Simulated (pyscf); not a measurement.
•H₂C–CH₂–CH=O + H₂O → •H₂C–CH₂–CH₂–O–OH, an addition across a multiple bond or ene-type step (doublet surface; H–O broken, C–H, O–O formed). Single points on ωB97X-D3(BJ)/def2-SVP structures (PySCF, gas phase). Energies in eV from the separated reactants.

Small-basis levels: PySCF, no dispersion term, spherical d functions. AM1 to PM7: differences of heats of formation from MOPAC, which are fitted to 298 K values and so differ in kind from electronic energies by zero-point and thermal terms. GFN2-xTB: tblite. Open shells are spin-unrestricted. 

```json
[
 {"level": "HF/STO-3G", "barrier": "5.00", "reaction energy": "-0.58"},
 {"level": "HF/3-21G", "barrier": "5.03", "reaction energy": "+1.59"},
 {"level": "HF/6-31G*", "barrier": "6.29", "reaction energy": "+2.50"},
 {"level": "SVWN5/6-31G*", "barrier": "3.41", "reaction energy": "+1.29"},
 {"level": "B3LYP/3-21G", "barrier": "3.31", "reaction energy": "+1.21"},
 {"level": "B3LYP/6-31G*", "barrier": "4.38", "reaction energy": "+1.96"},
 {"level": "M06-2X/6-31G*", "barrier": "4.73", "reaction energy": "+1.84"},
 {"level": "B3LYP/6-311+G**", "barrier": "4.70", "reaction energy": "+2.55"},
 {"level": "B3LYP/def2-SVP", "barrier": "4.44", "reaction energy": "+2.13"},
 {"level": "GFN2-xTB", "barrier": "3.37", "reaction energy": "+1.17"},
 {"level": "PM3", "barrier": "3.89", "reaction energy": "+2.49"},
 {"level": "PM7", "barrier": "4.45", "reaction energy": "+2.66"},
 {"level": "ωB97M-D3(BJ)/def2-TZVP", "barrier": "4.84", "reaction energy": "+2.32"}
]
```

Against the last row the barrier runs from -1.53 (B3LYP/3-21G) to +1.45 eV (HF/6-31G*). ωB97M-D3(BJ)/def2-TZVP has limits of its own. On the reactant side the descent ends in a complex (not fully relaxed), 0.27 eV under the separated species and 5.16 eV under the saddle at ωB97X-D3(BJ)/def2-TZVP. The same reactants have a lower exit, to H₂C=CH₂ + •HC=O + H₂O (no saddle counted: cutting one bond, which may have a small barrier of its own, costs +0.86 eV at ωB97M-D3(BJ)/def2-TZVP, against +4.84 eV here). •H₂C–CH₂–CH=O lies 0.65 eV over its isomer H₃C–CH₂–C•=O (electronic energy, ωB97M-D3(BJ)/def2-TZVP). •H₂C–CH₂–CH₂–O–OH lies 2.98 eV over its isomer H₃C–C•(OH)–CH₂–OH (electronic energy, ωB97M-D3(BJ)/def2-TZVP). This is the saddle that the search found; another between the same sides may lie lower.
